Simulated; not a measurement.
This script for a ladder of basis sets of H₄S₂Si, SMILES S[SiH2]S with the program through its Python package holds a mistake.

`h4s2si_basis.py`:
```python
# -*- coding: utf-8 -*-
"""How the energy of H4S2Si converges with the basis."""

import warnings

import dft as az

METHOD = "mp2"

warnings.simplefilter("ignore", az.DeckWarning)

geometry = (
    az.Crystal.molecule()
    .atom("S", (-1.2463, -0.978, -0.7148))
    .atom("Si", (0.0313, 0.445, 0.2167))
    .atom("S", (1.5575, -0.668, 1.1469))
    .atom("H", (-2.0875, -0.0069, -1.182))
    .atom("H", (0.6208, 1.3211, -0.8396))
    .atom("H", (-0.7104, 1.2599, 1.2196))
    .atom("H", (1.8958, -1.4411, 0.1074))
)

calc = geometry.calculation().correlation(METHOD)

energies = {}
for basis in ["cc-pVDZ", "cc-pVTZ"]:
    r = calc.basis(gaussian=basis).run(cores=2).report
    size = r["n_frozen"] + r["n_occupied"][0] + r["n_virtual"][0]
    energies[basis] = (r["reference_energy_ev"] / 27.211386246, r["free_energy_ev"] / 27.211386246)
    print(f"{basis:14s} {size:4d} orbitals  reference {energies[basis][0]:14.6f} Ha  total {energies[basis][1]:14.6f} Ha")

# correlation energy at the basis limit from E(X) = E + A / X^3
small, large = (energies[b][1] - energies[b][0] for b in ("cc-pVDZ", "cc-pVTZ"))
limit = (3 ** 3 * large - 2 ** 3 * small) / (3 ** 3 - 2 ** 3)
print(f"correlation energy: {small:.6f} and {large:.6f} Ha, extrapolated {limit:.6f} Ha")
print(f"share caught by the larger set: {100 * large / limit:.1f} %")
```

```console
$ python h4s2si_basis.py
Traceback (most recent call last):
  File "h4s2si_basis.py", line 27, in <module>
    r = calc.basis(gaussian=basis).run(cores=2).report
        ~~~~~~~~~~~~~~~~~~~~~~~~~~~~~~^^^^^^^^^
TypeError: Calculation.run() got an unexpected keyword argument 'cores'
$ echo $?
1
```

Why does it end like this?

The fault: run() has no such keyword. Mended:

```diff
--- before
+++ after
@@ -26,3 +26,3 @@
 for basis in ["cc-pVDZ", "cc-pVTZ"]:
-    r = calc.basis(gaussian=basis).run(cores=2).report
+    r = calc.basis(gaussian=basis).run().report
     size = r["n_frozen"] + r["n_occupied"][0] + r["n_virtual"][0]
```

The mended script runs so:

Running `python h4s2si_basis.py` prints:
```text
cc-pVDZ          74 orbitals  reference   -1086.376466 Ha  total   -1086.744615 Ha
cc-pVTZ         158 orbitals  reference   -1086.429238 Ha  total   -1086.910339 Ha
correlation energy: -0.368149 and -0.481101 Ha, extrapolated -0.528660 Ha
share caught by the larger set: 91.0 %
```

Notes:
- The drop along the ladder measures the basis error, and is no property of the molecule.
- The geometry is a force-field or estimated start, not a minimum of this method, and the last set is no limit. Much of the fall in a total is atomic energy, which cancels in bond and reaction energies.
- Inner cores stay frozen, so this is valence correlation.
- For Al to Cl the sets with a tight d function, cc-pV(X+d)Z, are usual.
- An extrapolation from small basis sets is rough.
- Run time: 5 s on 1 thread of Arm Neoverse V1 (shared host), peak memory 0.31 GiB.
